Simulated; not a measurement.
C2HFS can be A, `FC#CS`, or B, `FC=C=S`.

Isolated molecules relaxed with PBE0-D4/def2-TZVP; ΔE leaves out vibrations. CCSD(T)/CBS is the MP2 limit (def2-TZVPP, def2-QZVPP) plus CCSD(T) − MP2 in def2-TZVPP, frozen cores. DFT in def2-TZVPP. Each species was taken in one conformer, which may not be the lowest.

(1) Which is lower in electronic energy at CCSD(T)/CBS, and by how much? (Best estimate.)

(2) Give E(B) − E(A) in kcal/mol with MP2/def2-TZVPP, B2PLYP, CCSD/def2-TZVPP, HF/def2-TZVPP, PBE0-D4, PBE-D4, r2SCAN-D4. (Best estimate.)

(3) Does the order hold for the free energy at 298.15 K (harmonic terms from PBE0-D4)? (An estimate is asked.)

Largest T1 diagnostic: 0.016.

Answers

(1) The program gave: B, by 20.4 kcal/mol.

(2) Computed: MP2/def2-TZVPP -19.0, B2PLYP -21.2, CCSD/def2-TZVPP -19.6, HF/def2-TZVPP -17.2, PBE0-D4 -20.8, PBE-D4 -22.8, r2SCAN-D4 -23.4. None reverses the order clearly.

(3) Computed: Yes: G(B) − G(A) = -18.8 kcal/mol, for one conformer each.

From PBE to PBE0 (25 % exact exchange), in def2-TZVPP and without D4, E(B) − E(A) moves by +1.9 kcal/mol. In def2-TZVPP, CCSD(T) changes the Hartree–Fock value by −3.8 kcal/mol (the triples alone add −1.4 kcal/mol) and MP2 changes it by −1.7 kcal/mol.

Wall-clock times of runs on species here (5 atoms): PBE-D4/def2-TZVPP single point (2 runs), 1.2 to 1.3 s each; PBE0-D4/def2-TZVP vibrational analysis (2 runs), 33 to 34 s each. They ran on 2 threads of AMD EPYC 7B13 or Arm Neoverse V2. The hosts were shared, so the times are rough. The program was a development build.
